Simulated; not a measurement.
The input, for the program:

```yaml
crystal:
  periodic: [false, false, false]
  atoms:
    - {symbol: B, position_ang: [0.000000, -0.531705, 1.776279]}
    - {symbol: Si, position_ang: [0.000000, 0.368430, 0.036582]}
    - {symbol: O, position_ang: [0.000000, -0.403858, -1.277481]}
    - {symbol: H, position_ang: [0.000000, 1.847527, 0.206498]}
basis:
  gaussian: {orbitals: cc-pVDZ}
magnetization: {spin_polarized: false, initial_magnetization: 4}
hamiltonian: {xc: {name: PBE}}
correlation: {method: bccd_t, electrons: outside_noble_gas, diis_vectors: 4}
output: {forces: true}
```

```sh
$ dft run in.yaml --threads 1 --pin off --events-out ev --progress --plain --max-ram 2393MiB
```

Log:

```
488 factors; integrals over basis functions are off by at most 1.0e-3 eV
mean field evaluation 1: about -10596.8403 eV, gradient 4.8e1 eV
mean field evaluation 2: about -10596.8359 eV, gradient 4.8e1 eV
mean field evaluation 4: about -10583.7772 eV, gradient 5.3e1 eV
mean field evaluation 8: about -10602.2194 eV, gradient 4.8e0 eV
mean field evaluation 16: about -10602.3018 eV, gradient 3.6e-3 eV
mean field evaluation 32: about -10601.2069 eV, gradient 1.4e0 eV
mean field evaluation 64: about -10569.1095 eV, gradient 4.9e1 eV
mean field -10602.30175493 eV, -389.6274029954 hartree, gradient 2.4e-6 eV, S^2 6.000000; 6 other end points of the search recorded, 0 dependent functions left out
mean field evaluation 96: about -10581.1513 eV, gradient 1.7e0 eV
mean field evaluation 128: about -10580.7826 eV, gradient 1.9e-4 eV
7 core orbitals not correlated: weight in the atoms' cores, before any rotation towards them, 1.000 or more for the frozen orbitals, at most 0.000 for the correlated occupied ones
reference -10579.52290622 eV, -388.7902957453 hartree; 9, 5 occupied and 35, 39 virtual orbitals, 488 factors
second order -8.94604932 eV of doubles, -0.80560992 eV of singles
cycle   1  -9.23517846 eV  change    1.6e-1 eV  update   1.0e-1
...
cycle  16  -9.71792301 eV  change   -1.8e-5 eV  update   4.2e-5
cycle  17  -9.71791236 eV  change    1.1e-5 eV  update   2.2e-5
cycle  18  -9.71791953 eV  change   -7.2e-6 eV  update   1.5e-5
cycle  19  -9.71791672 eV  change    2.8e-6 eV  update   7.7e-6
cycle  20  -9.71791736 eV  change   -6.5e-7 eV  update   5.5e-6
cycle  21  -9.71791733 eV  change    3.3e-8 eV  update   4.1e-6
cycle  22  -9.71791703 eV  change    3.0e-7 eV  update   3.3e-6
cycle  23  -9.71791835 eV  change   -1.3e-6 eV  update   1.8e-6
cycle  24  -9.71791819 eV  change    1.5e-7 eV  update   1.0e-6
cycle  25  -9.71791897 eV  change   -7.8e-7 eV  update   6.5e-7
perturbative correction -0.31691388 eV, -0.0116463703 hartree
WARN: these amplitudes may be one of several solutions (largest doubles amplitude 0.06, level shift 1.21 eV)
the calculation of the forces begins
Total energy: -10589.55773907 eV, -389.1590690508 hartree
Atom 0 at     0.000000    -0.531705     1.776279 Å, force     0.000000     0.378116    -0.996473 eV/Å
Atom 1 at     0.000000     0.368430     0.036582 Å, force     0.000000     1.986256     7.803403 eV/Å
Atom 2 at     0.000000    -0.403858    -1.277481 Å, force     0.000000    -2.646956    -5.932010 eV/Å
Atom 3 at     0.000000     1.847527     0.206498 Å, force    -0.000000     0.282584    -0.874921 eV/Å
Dipole moment:    -0.000000     0.455508    -0.289337 e Å
```

Forces (eV/Å):
```
B    0.000  0.378 -0.996
Si   0.000  1.986  7.803
O    0.000 -2.647 -5.932
H    0.000  0.283 -0.875
```

Ran on 1 thread of Arm Neoverse V1, shared host: 16 s wall, 0.25 GiB peak host memory.
